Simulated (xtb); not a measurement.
xtb input:

```bash
xtb mol.xyz --gfn 2 --ohess tight --chrg 0 --uhf 0
```
mol.xyz:
```
3

S     -0.00053245    -0.02987868     0.58846241
H     -0.00956309     0.94137125    -0.32491348
H     -0.02371032    -0.98470229    -0.31208101
```

**Question.** Predict the final energy.

**Answer.** -4.25628 Eh (GFN2-xTB).
